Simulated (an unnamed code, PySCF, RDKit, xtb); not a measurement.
**Solving CHOSi+, step by step**

Task: start from the formula CHOSi+ (charge +1), draw up candidate structures, narrow them down in stages, and characterise the one that lies lowest at 400 K.

Plan: many cheap relaxations first (GFN2-xTB), then density-functional screening, relaxation at PBE0-D3(BJ)/def2-SVP, vibrations and a final energy. The numbers are computed, not measured.

7 further runs of the same task are left out: 7 set aside as unsound or not needed.

### 1 Candidates

All bonding patterns within simple valence rules are listed by program: one Lewis structure each, at most two rings and one unusual centre or charged pair. O–O, O–halogen and N–halogen bonds and N–N–N chains are not drawn. That gives 6 candidates.

```csv
label,SMILES,spin
c114,[CH+]=[Si]=O,singlet
c213,OC#[Si+],singlet
c416,C1=[Si+]O1,singlet
c420,O=C=[SiH+],singlet
c543,[C+]1=[SiH]O1,singlet
c618,[C+]#[Si]O,singlet
```

Candidates are built by distance geometry, with a force field where one applies, in up to four conformers (letters a to d). 10 starts with atoms placed at random are added, to find patterns that the rules miss.

### 2 Search with GFN2-xTB

All 16 starts are relaxed the same way. One of them, c618a (enumerated, embedded by distance geometry and MMFF94), in full:

The input, start.xyz:

```xyz
4
c618a
C     -2.678679    -1.292718     0.496156
O     -0.640585     0.251107    -0.781270
Si    -1.306265    -1.306101    -0.812499
H     -1.061623     0.863592    -0.195376
```

Started as:

```bash
xtb start.xyz --gfn 2 --opt --chrg 1
```

Log, shortened:

```text
* xtb version 6.7.1
[...]
          :  # basis functions                  19          :
[...]
          :  # electrons                        14          :
[...]
          :  Hamiltonian                  GFN2-xTB          :
[...]
          :  net charge                          1          :
          :  unpaired electrons                  0          :
[...]
   *** convergence criteria satisfied after 21 iterations ***
[...]
   *** GEOMETRY OPTIMIZATION CONVERGED AFTER 20 ITERATIONS ***
[...]
   *** convergence criteria satisfied after 3 iterations ***
[...]
         ::                     SUMMARY                     ::
         :::::::::::::::::::::::::::::::::::::::::::::::::::::
         :: total energy              -7.812728435115 Eh    ::
         :: gradient norm              0.000754644519 Eh/a0 ::
         :: HOMO-LUMO gap              0.000000038459 eV    ::
         ::.................................................::
         :: SCC energy                -7.892062902021 Eh    ::
         :: -> isotropic ES            0.136568450118 Eh    ::
         :: -> anisotropic ES         -0.015926318985 Eh    ::
         :: -> anisotropic XC         -0.032909583423 Eh    ::
         :: -> dispersion             -0.001271035103 Eh    ::
         :: repulsion energy           0.079334466906 Eh    ::
         :: add. restraining           0.000000000000 Eh    ::
         :: total charge               1.000000000000 e     ::
         :::::::::::::::::::::::::::::::::::::::::::::::::::::
[...]
         7        1.0000           -0.6412144             -17.4483 (HOMO)
         8        1.0000           -0.6412144             -17.4483 (LUMO)
[...]
     #   Z          covCN         q      C6AA      α(0)
     1   6 C        0.886     0.049    33.859     9.725
     2   8 O        1.576    -0.119    16.159     5.424
     3  14 Si       1.657     0.628   174.945    28.126
     4   1 H        0.805     0.442     0.414     1.011
[...]
     #   Z sym  total        # sym  WBO       # sym  WBO       # sym  WBO
 ---------------------------------------------------------------------------
     1   6 C    1.746 --     3 Si   1.639
     2   8 O    2.730 --     3 Si   1.902     4 H    0.752
     3  14 Si   3.561 --     2 O    1.902     1 C    1.639
     4   1 H    0.805 --     2 O    0.752
 ---------------------------------------------------------------------------
[...]
molecular dipole:
                 x           y           z       tot (Debye)
 q only:       -2.387      -0.310      -0.739
   full:       -2.045       0.137      -0.885       5.675
molecular quadrupole (traceless):
[...]
          | TOTAL ENERGY               -7.812728435115 Eh   |
          | GRADIENT NORM               0.000754644519 Eh/α |
          | HOMO-LUMO GAP               0.000000038459 eV   |
           -------------------------------------------------
[...]
```

### 3 The minima found

16 of the 16 relaxations converged; 8 ended on a minimum already found. 8 distinct structures remain:

```csv
label,start,SMILES after,spin,energy (kcal/mol)
c927,random and drawn,[O][C][SiH] ‡,singlet,0.0
c060,random and drawn,[CH]1[O][Si]1 ‡,singlet,5.2
c426,random,[CH][O][Si] ‡,singlet,6.7
c546,random,[C][O][SiH] ‡,singlet,14.4
c213a,drawn and random,OC#[Si+],singlet,24.2
c289,random,[CH][O][Si] ‡,singlet,30.9
c114a,drawn and random,[CH+]=[Si]=O,singlet,34.0
c618a,drawn and random,[C][Si][OH] ‡,singlet,44.5
```

‡ marks the bonded skeleton alone, with all bonds drawn single: no Lewis structure was assigned that passes a check against the bond lengths.

### 4 Screening with a density functional

A choice of the minima (the low ones first, few conformers of a pattern, up to a cap) and the lowest that fell apart get a single point at r2SCAN-D4/def2-SVP on the tight-binding geometry, and one at HF/STO-3G for comparison. The lowest singlets are also tried as triplets at the same geometry (label ending in t). The first, c927:

The input, input.yaml:

```yaml
crystal:
  periodic: [false, false, false]
  atoms:
    - {symbol: C, position_ang: [1.407541, -0.102079, -0.401924]}
    - {symbol: O, position_ang: [2.450452, -0.423468, -0.659969]}
    - {symbol: Si, position_ang: [0.137840, 0.837468, 0.690336]}
    - {symbol: H, position_ang: [-1.078583, 0.464079, -0.049352]}
basis:
  gaussian:
    orbitals: def2-SVP
hamiltonian:
  xc: {name: r2SCAN}
  dispersion: d4
scf:
  lower_state_search: off
total_charge: 1
```

Started as:

```bash
dft run input.yaml --threads 1 --pin off --max-ram 2610MiB --events-out events.jsonl --progress --plain --runs-dir runs
```

Log, shortened:

```text
Warning: RAYON_NUM_THREADS=1 ignored (pool sized by the plan → 1); use --threads N
Functional definition: r2SCAN
  name "r2SCAN"
[...]
555 factors; their error is unknown
[...]
mean field -10959.81464414 eV, -402.7657593431 hartree, gradient 6.7e-6 eV, S^2 0.000000; 0 other end points of the search recorded, 0 dependent functions left out
reference -10959.81465079 eV, -402.7657595874 hartree; 14, 14 occupied and 37, 37 virtual orbitals, 555 factors
Total energy: -10959.82601176 eV, -402.7661770952 hartree
Checks for a lower state left out: stability, starts, cluster_reference, orbital_swaps, neighbouring_geometries, increment
```

Run time: 2.9 s. Hardware: 1 thread of AMD EPYC (Zen 3), shared host.

Relative energies in kcal/mol, each column from its lowest structure that stays in one piece:

```csv
label,SMILES,spin,GFN2-xTB,HF/STO-3G,r2SCAN-D4/def2-SVP
c060,[CH]1[O][Si]1 ‡,singlet,5.2,6.3,0.0
c927,[O][C][SiH] ‡,singlet,0.0,1.0,4.4
c546,[C][O][SiH] ‡,singlet,14.4,0.0,21.2
c927t,[O][C][SiH] ‡,triplet,–,–,23.0
c426,[CH][O][Si] ‡,singlet,6.7,38.9,38.7
c213a,OC#[Si+],singlet,24.2,59.5,44.5
c060t,[CH]1[O][Si]1 ‡,triplet,–,–,47.9
c546t,[C][O][SiH] ‡,triplet,–,–,56.9
```

‡ marks the bonded skeleton alone, with all bonds drawn single: no Lewis structure was assigned that passes a check against the bond lengths.

### 5 Relaxing the best candidates

3 candidates are relaxed at PBE0-D3(BJ)/def2-SVP (chosen among the lowest in one piece). The first, c060:

The input, input.yaml:

```yaml
basis:
  gaussian:
    orbitals: def2-SVP
crystal:
  periodic: [false, false, false]
  atoms:
    - symbol: C
      position_ang: [0.346119, -0.203951, -0.451975]
    - symbol: O
      position_ang: [-0.733856, 0.358815, -0.605123]
    - symbol: Si
      position_ang: [0.650539, 1.643739, -0.082334]
    - symbol: H
      position_ang: [0.514018, -1.275813, -0.589008]
relax:
  f_tol: 0.003
scf:
  lower_state_search: off
hamiltonian:
  xc: {name: PBE0}
  dispersion: d3bj
total_charge: 1
```

Started as:

```bash
dft run input.yaml --threads 1 --pin off --max-ram 2610MiB --events-out events.jsonl --progress --plain --runs-dir runs
```

Log, shortened:

```text
Warning: RAYON_NUM_THREADS=1 ignored (pool sized by the plan → 1); use --threads N
[...]
Functional definition: PBE0
  name "PBE0"
[...]
529 factors; integrals over basis functions are off by at most 3.3e-4 eV
[...]
mean field -10955.77222887 eV, -402.6172033219 hartree, gradient 1.8e-6 eV, S^2 0.000000; 0 other end points of the search recorded, 0 dependent functions left out
[...]
reference -10955.77224773 eV, -402.6172040148 hartree; 14, 14 occupied and 37, 37 virtual orbitals, 529 factors
relax step   1: F+E_penalty+E_count = -10955.82605638 eV  Δ(F+E_penalty+E_count) = +0.000e0 eV  max|allowed force component| = 1.067e0 eV/Å  Δτ_max = 0.0000 Å  (14 SCF iters, accepted)
[...]
relax step   6: F+E_penalty+E_count = -10955.88389131 eV  Δ(F+E_penalty+E_count) = +4.628e-4 eV  max|allowed force component| = 2.208e-1 eV/Å  Δτ_max = 0.0091 Å  (19 SCF iters, rejected (line search))
[...]
relax step   7: F+E_penalty+E_count = -10955.88457482 eV  Δ(F+E_penalty+E_count) = -2.207e-4 eV  max|allowed force component| = 9.940e-4 eV/Å  Δτ_max = 0.0034 Å  (15 SCF iters, accepted)
Total energy: -10955.88459373 eV, -402.6213326543 hartree
Atom 0 at     0.386158    -0.206163    -0.443559 Å, force     0.000764    -0.000662     0.000266 eV/Å
Atom 1 at    -0.700999     0.393096    -0.592123 Å, force    -0.000982     0.000994    -0.000084 eV/Å
Atom 2 at     0.602559     1.631613    -0.094943 Å, force    -0.000092     0.000171    -0.000054 eV/Å
Atom 3 at     0.489102    -1.295756    -0.597815 Å, force     0.000310    -0.000503    -0.000128 eV/Å
Dipole moment:     0.412815    -0.019857     0.090278 e Å
Checks for a lower state left out: stability, starts, cluster_reference, orbital_swaps, neighbouring_geometries, increment
```

Wall time 23 s (1 thread of AMD EPYC (Zen 3), shared host).

Energy change by step (eV): 0.0000, -0.0299, -0.0529, -0.0578, -0.0583, -0.0578, -0.0585.

After the run. Bond lengths: C1–O2 1.250 Å, C1–Si3 1.883 Å, O2–Si3 1.866 Å, C1–H4 1.105 Å. Angles: C1–O2–Si3 71.3°, O2–C1–Si3 69.8°, C1–Si3–O2 39.0°, O2–C1–H4 122.5°, Si3–C1–H4 167.8°.

### 6 Ranking at PBE0-D3(BJ)/def2-SVP

```csv
label,spin,r2SCAN-D4/def2-SVP (kcal/mol),"PBE0-D3(BJ)/def2-SVP, relaxed (kcal/mol)",time
c060,singlet,0.0,0.0,23 s
c927,singlet,4.4,2.4,25 s
c546,singlet,21.2,19.5,13 s
```

c060: Bond lengths: C1–O2 1.250 Å, C1–Si3 1.883 Å, O2–Si3 1.866 Å, C1–H4 1.105 Å. Angles: C1–O2–Si3 71.3°, O2–C1–Si3 69.8°, C1–Si3–O2 39.0°, O2–C1–H4 122.5°, Si3–C1–H4 167.8°.

c927: Bond lengths: C1–O2 1.118 Å, C1–Si3 2.083 Å, Si3–H4 1.524 Å. Angles: O2–C1–Si3 172.3°, C1–Si3–H4 82.8°.

c546: Bond lengths: C1–O2 1.147 Å, Si3–H4 1.521 Å. A long bond or contact: O2–Si3 2.143 Å.

### 7 Harmonic analysis of the finalists

The lowest few in one piece go on as finalists. Harmonic vibrations at PBE0-D3(BJ)/def2-SVP test each finalist and give the zero-point energy and the thermal terms. The first, c060:

The input, input.yaml:

```yaml
crystal:
  periodic: [false, false, false]
  atoms:
    - {symbol: C, position_ang: [0.386158, -0.206163, -0.443559]}
    - {symbol: O, position_ang: [-0.700999, 0.393096, -0.592123]}
    - {symbol: Si, position_ang: [0.602559, 1.631613, -0.094943]}
    - {symbol: H, position_ang: [0.489102, -1.295756, -0.597815]}
basis:
  gaussian:
    orbitals: def2-SVP
total_charge: 1
hamiltonian:
  xc: {name: PBE0}
  dispersion: d3bj
scf:
  lower_state_search: "off"
phonons: {}
```

Started as:

```bash
dft run input.yaml --threads 1 --pin off --max-ram 2610MiB --events-out events.jsonl --progress --plain --runs-dir runs
```

Log, shortened:

```text
Warning: RAYON_NUM_THREADS=1 ignored (pool sized by the plan → 1); use --threads N
[... 2 set-up lines as earlier in the session ...]
[...]
531 factors; integrals over basis functions are off by at most 3.5e-4 eV
[...]
mean field -10955.83080505 eV, -402.6193559568 hartree, gradient 9.3e-7 eV, S^2 0.000000; 0 other end points of the search recorded, 0 dependent functions left out
[...]
reference -10955.83082382 eV, -402.6193566464 hartree; 14, 14 occupied and 37, 37 virtual orbitals, 531 factors
[...]
531 factors; integrals over basis functions are off by at most 3.5e-4 eV
mean field -10955.83064224 eV, -402.6193499735 hartree, gradient 2.4e-6 eV, S^2 0.000000; 0 other end points of the search recorded, 0 dependent functions left out
[...]
reference -10955.83066100 eV, -402.6193506630 hartree; 14, 14 occupied and 37, 37 virtual orbitals, 531 factors
[...]
531 factors; integrals over basis functions are off by at most 3.5e-4 eV
[...]
531 factors; integrals over basis functions are off by at most 3.5e-4 eV
[...]
mean field -10955.83079750 eV, -402.6193556792 hartree, gradient 1.9e-6 eV, S^2 0.000000; 0 other end points of the search recorded, 0 dependent functions left out
[...]
reference -10955.83081626 eV, -402.6193563689 hartree; 14, 14 occupied and 37, 37 virtual orbitals, 531 factors
Total energy: -10955.88459585 eV, -402.6213327322 hartree
Atom 0 at     0.386158    -0.206163    -0.443559 Å, force     0.000761    -0.000755     0.000249 eV/Å
Atom 1 at    -0.700999     0.393096    -0.592123 Å, force    -0.000869     0.001147    -0.000033 eV/Å
Atom 2 at     0.602559     1.631613    -0.094943 Å, force    -0.000217     0.000122    -0.000090 eV/Å
Atom 3 at     0.489102    -1.295756    -0.597815 Å, force     0.000325    -0.000514    -0.000126 eV/Å
Dipole moment:     0.412814    -0.019857     0.090278 e Å
Vibrations: 518.30 723.13 857.85 1226.09 1601.57 3146.41 cm⁻¹, zero-point energy 0.500484 eV
Checks for a lower state left out: stability, starts, cluster_reference, orbital_swaps, neighbouring_geometries, increment
```

It took 41 s on 1 thread of AMD EPYC (Zen 3), shared host.

### 8 Zero-point energy and free-energy terms

At 400 K and 1 atm, ideal gas, rigid rotor and harmonic oscillator:

```csv
label,SMILES,spin,point group,lowest mode (cm⁻¹),zero-point (kcal/mol),G − E (kcal/mol)
c060,[CH]1[O][Si]1 ‡,singlet,Cs,518,11.5,-10.5
c927,[O][C][SiH] ‡,singlet,Cs,236,8.7,-14.3
c546,[C][O][SiH] ‡,singlet,Cs,141,7.9,-15.8
```

‡ marks the bonded skeleton alone, with all bonds drawn single: no Lewis structure was assigned that passes a check against the bond lengths.

### 9 The final energy

Each finalist gets a single point at CCSD(T)/def2-TZVPP.

c060, CCSD(T)/def2-TZVPP:

input.yaml, as its differences from that of step 7:

```diff
@@ -9,9 +9,6 @@
   gaussian:
-    orbitals: def2-SVP
+    orbitals: def2-TZVPP
 total_charge: 1
-hamiltonian:
-  xc: {name: PBE0}
-  dispersion: d3bj
-scf:
-  lower_state_search: "off"
-phonons: {}
+correlation:
+  method: ccsd_t
+  frozen_orbitals: {Si: 5, H: 0, C: 1, O: 1}
```

Started as:

```bash
dft run input.yaml --threads 1 --pin off --max-ram 2610MiB --events-out events.jsonl --progress --plain --runs-dir runs
```

Log, shortened:

```text
Warning: RAYON_NUM_THREADS=1 ignored (pool sized by the plan → 1); use --threads N
Functional definition: HF
  name "HF"
[...]
725 factors; integrals over basis functions are off by at most 1.1e-3 eV
[...]
mean field -10937.89983206 eV, -401.9604048535 hartree, gradient 7.5e-6 eV, S^2 0.000000; 0 other end points of the search recorded, 0 dependent functions left out
7 core orbitals not correlated: weight in the atoms' cores, before any rotation towards them, 1.000 or more for the frozen orbitals, at most 0.000 for the correlated occupied ones
reference -10937.89983206 eV, -401.9604048535 hartree; 7, 7 occupied and 104, 104 virtual orbitals, 725 factors
second order -12.27578141 eV of doubles, -0.00000000 eV of singles
cycle   1  -12.18908678 eV  change    8.7e-2 eV  update   1.1e-1
[...]
cycle  11  -12.73683161 eV  change   -7.6e-6 eV  update   5.7e-6
perturbative correction -0.61261440 eV, -0.0225131638 hartree
Total energy: -10951.24927807 eV, -402.4509879456 hartree
```

It took 16 s on 1 thread of AMD EPYC (Zen 3), shared host; peak memory 0.48 GiB.

### 10 c927 at CCSD(T)/def2-TZVPP

The input, input.yaml:

```yaml
crystal:
  periodic: [false, false, false]
  atoms:
    - {symbol: C, position_ang: [1.466698, -0.032695, -0.290830]}
    - {symbol: O, position_ang: [2.336284, -0.510771, -0.804797]}
    - {symbol: Si, position_ang: [0.034447, 0.963459, 0.847646]}
    - {symbol: H, position_ang: [-0.920179, 0.356006, -0.172928]}
basis:
  gaussian:
    orbitals: def2-TZVPP
total_charge: 1
correlation:
  method: ccsd_t
  frozen_orbitals: {Si: 5, H: 0, C: 1, O: 1}
```

Started as:

```bash
dft run input.yaml --threads 1 --pin off --max-ram 2610MiB --events-out events.jsonl --progress --plain --runs-dir runs
```

Log, shortened:

```text
Warning: RAYON_NUM_THREADS=1 ignored (pool sized by the plan → 1); use --threads N
[... 2 set-up lines as earlier in the session ...]
[...]
729 factors; integrals over basis functions are off by at most 7.4e-4 eV
[...]
mean field -10938.13240435 eV, -401.9689517275 hartree, gradient 8.7e-6 eV, S^2 0.000000; 1 other end points of the search recorded, 0 dependent functions left out; unrestricted orbitals would lower it
7 core orbitals not correlated: weight in the atoms' cores, before any rotation towards them, 1.000 or more for the frozen orbitals, at most 0.000 for the correlated occupied ones
reference -10938.13240435 eV, -401.9689517275 hartree; 7, 7 occupied and 104, 104 virtual orbitals, 729 factors
second order -12.08843989 eV of doubles, -0.00000000 eV of singles
cycle   1  -11.97792116 eV  change    1.1e-1 eV  update   1.2e-1
[...]
cycle  11  -12.60343814 eV  change    4.2e-7 eV  update   5.8e-6
perturbative correction -0.58944748 eV, -0.0216617953 hartree
Total energy: -10951.32528997 eV, -402.4537813315 hartree
```

It took 17 s on 1 thread of AMD EPYC (Zen 3), shared host; peak memory 0.48 GiB.

For c927, c546 the log finds that unrestricted Hartree-Fock orbitals lie lower, a sign to watch the closed-shell reference there.

### 11 Putting it together

Energies in kcal/mol from c927; G adds the thermal terms to the CCSD(T)/def2-TZVPP energy. The columns left of the relaxed level are at the tight-binding geometries.

```csv
label,SMILES,spin,GFN2-xTB,HF/STO-3G,r2SCAN-D4/def2-SVP,PBE0-D3(BJ)/def2-SVP,HF/def2-TZVPP,MP2/def2-TZVPP,CCSD(T)/def2-TZVPP,G,share at equilibrium,T1
c927,[O][C][SiH] ‡,singlet,0.0,0.0,0.0,0.0,0.0,0.0,0.0,0.0,99.9 %,0.018
c060,[CH]1[O][Si]1 ‡,singlet,5.2,5.3,-4.4,-2.4,5.4,1.0,1.8,5.5,0.1 %,0.020
c546,[C][O][SiH] ‡,singlet,14.4,-1.0,16.8,17.1,5.7,18.4,14.9,13.4,< 0.1 %,0.018
```

‡ marks the bonded skeleton alone, with all bonds drawn single: no Lewis structure was assigned that passes a check against the bond lengths.

Lowest found: c927, `[O][C][SiH]` ‡, a singlet of point group Cs. Bond lengths: C1–O2 1.118 Å, C1–Si3 2.083 Å, Si3–H4 1.524 Å. Angles: O2–C1–Si3 172.3°, C1–Si3–H4 82.8°.

```xyz
4

C     1.4667   -0.0327   -0.2908
O     2.3363   -0.5108   -0.8048
Si    0.0344    0.9635    0.8476
H    -0.9202    0.3560   -0.1729
```

‡ marks the bonded skeleton alone, with all bonds drawn single: no Lewis structure was assigned that passes a check against the bond lengths.

### 12 Density, orbitals and dipole (PBE0/def2-TZVPD)

The input, input.yaml:

```yaml
crystal:
  periodic: [false, false, false]
  atoms:
    - symbol: C
      position_ang: [1.466698, -0.032695, -0.290830]
    - symbol: O
      position_ang: [2.336284, -0.510771, -0.804797]
    - symbol: Si
      position_ang: [0.034447, 0.963459, 0.847646]
    - symbol: H
      position_ang: [-0.920179, 0.356006, -0.172928]
basis:
  gaussian:
    orbitals: def2-TZVPD
total_charge: 1
output: {forces: true, orbitals: {seedname: orbitals}}
hamiltonian:
  xc: pbe0
```

Started as:

```bash
dft run input.yaml --threads 1 --pin off --max-ram 2610MiB --events-out events.jsonl --progress --plain --runs-dir runs
```

Log, shortened:

```text
Warning: RAYON_NUM_THREADS=1 ignored (pool sized by the plan → 1); use --threads N
[... 2 set-up lines as earlier in the session ...]
[...]
705 factors; their error is unknown
[...]
mean field -10962.10315022 eV, -402.8498603904 hartree, gradient 2.6e-5 eV, S^2 0.000000; 0 other end points of the search recorded, 0 dependent functions left out
[...]
reference -10962.10317627 eV, -402.8498613473 hartree; 14, 14 occupied and 115, 115 virtual orbitals, 705 factors
Total energy: -10962.10317627 eV, -402.8498613473 hartree
Atom 0 at     1.466698    -0.032695    -0.290830 Å, force     0.405660    -0.215122    -0.228845 eV/Å
Atom 1 at     2.336284    -0.510771    -0.804797 Å, force    -0.493343     0.264394     0.282106 eV/Å
Atom 2 at     0.034447     0.963459     0.847646 Å, force     0.003149    -0.079261    -0.110331 eV/Å
Atom 3 at    -0.920179     0.356006    -0.172928 Å, force     0.084534     0.029990     0.057071 eV/Å
Dipole moment:    -0.413212     0.212004     0.222978 e Å
```

It took 4.8 s on 1 thread of AMD EPYC (Zen 3), shared host.

(Continued in part 2 of 2.)
